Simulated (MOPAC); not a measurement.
# C2H2FNS (SMILES FC1(S)C=N1) at PM6-D3

Aim: a structure relaxation of C2H2FNS. 

Program for the calculation: MOPAC 23.2.5.

7 further runs of the same task are left out: 7 set aside as unsound or not needed.

### Step 1. The molecule

The species is C2H2FNS (7 atoms), meant as a singlet with charge 0. SMILES: `FC1(S)C=N1`. All atoms were displaced at random from a relaxed shape. The run starts from this shape.

Bond lengths: F1–C2 1.368 Å, C2–S3 1.772 Å, C2–C4 1.422 Å, C2–N5 1.466 Å, C4–N5 1.257 Å, S3–H6 1.350 Å, C4–H7 1.071 Å. Some angles: F1–C2–S3 113.8°, F1–C2–C4 117.2°, F1–C2–N5 113.6°, S3–C2–C4 124.4°, S3–C2–N5 122.1°, C4–C2–N5 51.6°, C2–C4–N5 66.0°, C2–N5–C4 62.4°, C2–S3–H6 95.4°, C2–C4–H7 153.3°.

### Step 2. A structure relaxation at PM6-D3

The input, job.mop:

```
PRECISE GRADIENTS EF GNORM=0.05 DISP CYCLES=300 PM6-D3 AUX(PRECISION=6) THREADS=1
C2H2FNS charge 0

F     -0.932575    -1.327279     0.161340
C     -0.154132    -0.205443     0.074086
S      0.372762     0.422107     1.644857
C     -0.277098     0.581032    -1.104138
N      0.718398    -0.186212    -1.104369
H      1.086022    -0.672375     1.986299
H     -0.764791     1.304108    -1.725443
```

Launch:

```console
$ mopac job.mop
```

job.out:

```text
MOPAC v23.2.5
PM6-D3 CALCULATION RESULTS
[...]
 *  GNORM      - EXIT WHEN GRADIENT NORM DROPS BELOW 0.050
[...]
           Empirical Formula: C2 H2 N F S  =     7 atoms
      MOLECULAR POINT GROUP   :   C1
[...]
 CYCLE:     1 TIME:   0.004 TIME LEFT:  2.00D  GRAD.:   180.862 HEAT:  33.66994
[...]
 CYCLE:    34 TIME:   0.000 TIME LEFT:  2.00D  GRAD.:     0.042 HEAT:  27.81760
[...]
     SCF FIELD WAS ACHIEVED
[...]
                              SUM =         27.81760 KCAL/MOL = FINAL HEAT OF FORMATION
          TOTAL ENERGY            =      -1094.43577 EV
          ELECTRONIC ENERGY       =      -3040.02129 EV
          CORE-CORE REPULSION     =       1945.58551 EV
          COSMO AREA              =        111.75 SQUARE ANGSTROMS
          COSMO VOLUME            =         98.74 CUBIC ANGSTROMS
          GRADIENT NORM           =          0.04230          =       0.01599 PER ATOM
          IONIZATION POTENTIAL    =          9.826540 EV
          HOMO LUMO ENERGIES (EV) =         -9.827 -0.607
          NO. OF FILLED LEVELS    =         14
          MOLECULAR WEIGHT        =         91.1029         POINT GROUP:  C1
[...]
                             CARTESIAN COORDINATES
   1    F       -0.988090224    -1.307028927     0.179289393
   2    C       -0.177074380    -0.242253786     0.082577861
   3    S        0.312228478     0.368043478     1.665747722
   4    C       -0.234119531     0.604639279    -1.144985154
   5    N        0.763277175    -0.213434496    -1.100202862
   6    H        1.437280085    -0.370033060     1.817665449
   7    H       -0.770089213     1.365823470    -1.656398263
           Empirical Formula: C2 H2 N F S  =     7 atoms
      MOLECULAR POINT GROUP   :   C1
[...]
              NET ATOMIC CHARGES AND DIPOLE CONTRIBUTIONS
  ATOM NO.   TYPE          CHARGE      No. of ELECS.   s-Pop       p-Pop       d-Pop
    1          F          -0.122956        7.1230     1.97153     5.15142
    2          C           0.067399        3.9326     1.11022     2.82238
    3          S          -0.139587        6.1396     1.92277     4.08223     0.13459
    4          C          -0.052117        4.0521     1.14545     2.90667
    5          N          -0.183393        5.1834     1.81729     3.36610
    6          H           0.202044        0.7980     0.79796
    7          H           0.228610        0.7714     0.77139
 DIPOLE           X         Y         Z       TOTAL
 POINT-CHG.     0.252     1.624     0.005     1.644
 HYBRID        -0.735    -0.052    -0.035     0.738
 SUM           -0.483     1.572    -0.030     1.645
[...]
 * JOB ENDED NORMALLY *
[...]
```

Wall time 0.1 s (1 thread of Intel Xeon 6975P-C (Granite Rapids), shared host).

Steps, from the record of the run:

```tsv
step	energy from the first frame kept (eV)	largest force (eV/Å)
0	0.0000	5.1292
2	-0.1954	1.1814
4	-0.2307	0.3493
6	-0.2377	0.2114
8	-0.2420	0.1552
10	-0.2429	0.0558
12	-0.2434	0.0384
14	-0.2440	0.0455
16	-0.2459	0.2803
18	-0.2493	0.0514
20	-0.2511	0.0520
22	-0.2528	0.1263
24	-0.2537	0.0285
26	-0.2538	0.0044
28	-0.2538	0.0051
30	-0.2538	0.0023
32	-0.2538	0.0012
33	-0.2538	0.0010
```

After the run. Bond lengths: F1–C2 1.342 Å, C2–S3 1.766 Å, C2–C4 1.492 Å, C2–N5 1.511 Å, C4–N5 1.291 Å, S3–H6 1.354 Å, C4–H7 1.062 Å. Some angles: F1–C2–S3 112.2°, F1–C2–C4 119.1°, F1–C2–N5 116.6°, S3–C2–C4 123.5°, S3–C2–N5 121.5°, C4–C2–N5 50.9°, C2–C4–N5 65.3°, C2–N5–C4 63.8°, C2–S3–H6 98.2°, C2–C4–H7 145.3°.

### Step 3. Outcome

Level: PM6-D3.

| quantity | value |
| --- | --- |
| total energy at the end | -40.21977 Eh |
| dipole moment | 1.64 D |
| HOMO energy | -9.83 eV |
| LUMO energy | -0.61 eV |
| HOMO–LUMO gap | 9.22 eV |
| dispersion energy | -4.33 kJ/mol |
| heat of formation | 27.8 kcal/mol |

What this shows: At the final geometry: Bond lengths: F1–C2 1.342 Å, C2–S3 1.766 Å, C2–C4 1.492 Å, C2–N5 1.511 Å, C4–N5 1.291 Å, S3–H6 1.354 Å, C4–H7 1.062 Å. Some angles: F1–C2–S3 112.2°, F1–C2–C4 119.1°, F1–C2–N5 116.6°, S3–C2–C4 123.5°, S3–C2–N5 121.5°, C4–C2–N5 50.9°, C2–C4–N5 65.3°, C2–N5–C4 63.8°, C2–S3–H6 98.2°, C2–C4–H7 145.3°. The optimisation took 33 steps and changed the energy by -0.254 eV.
